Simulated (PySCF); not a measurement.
Compound: C₄H₇FS.
SMILES with atom numbers: `[F:1][C@@H:2]1[CH2:3][CH2:4][CH2:5][S:6]1`

Probes without a nucleus sit at each ring's centroid and 1 Å off its mean plane on both sides; NICS is minus the shielding there, NICSzz its component along the normal. Level: GIAO PBE0/pcSseg-1 (PySCF, non-relativistic, gas phase) on the GFN2-xTB geometry, one conformer.

Ring bond lengths (Å), with Mayer bond orders in brackets: C2–C3 1.519 (1.00), C3–C4 1.525 (1.01), C4–C5 1.520 (1.02), C5–S6 1.834 (0.99), S6–C2 1.822 (1.04).

**Question.** What do the NICS probes read (ppm)?

**Answer.** 
| ring | type | NICS(0) | NICS(1), two faces | NICS(1)zz, two faces | rms pucker (Å) | centre to ring atoms, mean (Å) |
| --- | --- | --- | --- | --- | --- | --- |
| C2–C3–C4–C5–S6 | 5-membered ring with S; formal bonds all single | -8.5 | -5.5 / -4.5 | -6.4 / -4.0 | 0.20 | 1.37 |

**Question.** What do they say, and how far can they be read as aromaticity?

**Answer.** 
- C2–C3–C4–C5–S6: mean NICS(1)zz -5.2 ppm, shielded. C2, C3, C4, C5 have four or more neighbours, so the value isn't read as a sign of a π ring current. A hydrogen on C3, outside the ring, lies only 1.34 Å from a NICS(1) probe, which then mostly feels that atom.

**Question.** What is the mean of the two in-plane components of NICS at the first NICS(1) probe listed for ring C2–C3–C4–C5–S6, 1 Å off the ring?

**Answer.** The isotropic value is a third of the trace: (3 × -5.5 − (-6.4))/2 = -5.0 ppm.

Time and hardware: the PBE0/pcSseg-1 NMR shielding run behind this (13 atoms in its input) took 10 s (wall time) on one thread of AMD EPYC 9R14, with a peak memory of 0.7 GiB. The host was shared with other jobs.
